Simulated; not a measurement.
For chalcopyrite AgInSe₂, PBE (PAW) gives:

| Property | Result |
|---|---|
| equilibrium lattice constant a | 6.194 Å |
| c axis length | 12.071 Å |
| cohesive energy | 2.95 eV/atom |

Question: What does HSE06 (PAW) give for the same quantities?

Answer: 
- lattice constant a: 6.163 Å (decreases by 0.5 %)
- lattice parameter c: 11.909 Å (shrinks by 1.3 %)
- cohesive energy: 2.92 eV/atom (falls by 0.03 eV/atom)

Changes are worked out from the printed values.

Unless a cell is named, each level is at its own relaxed cell (PBE 28.95, HSE06 28.27 Å³/atom).

Levels without +SOC leave out spin–orbit coupling, which shifts energies and cells of such heavy elements.

Caveats: the relaxation could not lower the start's symmetry, so the cell can be a saddle point above a distorted one (PBE, HSE06). The program's density-functional and Hartree–Fock values are scalar-relativistic unless marked +SOC, with PAW data made under PBE.
